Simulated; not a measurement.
C6H8 can be A, `C=C1CCC1=C`, or B, `CC=C=C=CC`.

Program: an electronic-structure code. Geometries: PBE0-D4/def2-TZVP. ΔE: electronic, gas phase. CCSD(T)/CBS adds triple-zeta CCSD(T) − MP2 to the extrapolated MP2 energy (def2 sets, frozen cores). Functionals use def2-TZVPP.

**Question.** Which is lower in electronic energy at CCSD(T)/CBS, and by how much? (An estimate is asked.)

**Answer.** The calculation gave: A, by 51.6 kJ/mol.

**Question.** Give E(B) − E(A) in kJ/mol with PBE-D4, B2PLYP, PBE0-D4, r2SCAN-D4, CCSD(T)/def2-TZVPP, ωB97M-V, CCSD/def2-TZVPP. (An estimate is asked.)

**Answer.** The program gave: PBE-D4 37.3, B2PLYP 34.3, PBE0-D4 53.7, r2SCAN-D4 34.1, CCSD(T)/def2-TZVPP 52.4, ωB97M-V 56.7, CCSD/def2-TZVPP 56.1. None reverses the order clearly.

Largest T1 diagnostic: 0.013.

The D4 term adds +9.2 kJ/mol with B3LYP and +4.8 kJ/mol with PBE0; it sums over pairs of atoms, weighted by their polarisabilities, and B3LYP, whose exchange is more repulsive, gets the larger term. From PBE to PBE0 (25 % exact exchange), in def2-TZVPP and without D4, E(B) − E(A) moves by +17.3 kJ/mol.

B3LYP here is the variant with VWN-RPA as its local correlation; programs differ in this.

Wall times of runs on species here: CCSD(T)/def2-TZVPP single point (2 runs), 16 s to 20 min each. They ran on 2 to 4 threads of AMD EPYC 7R13 or Arm Neoverse V1, plus one NVIDIA H100 GPU for one of the runs. Shared hosts and GPUs; development build.
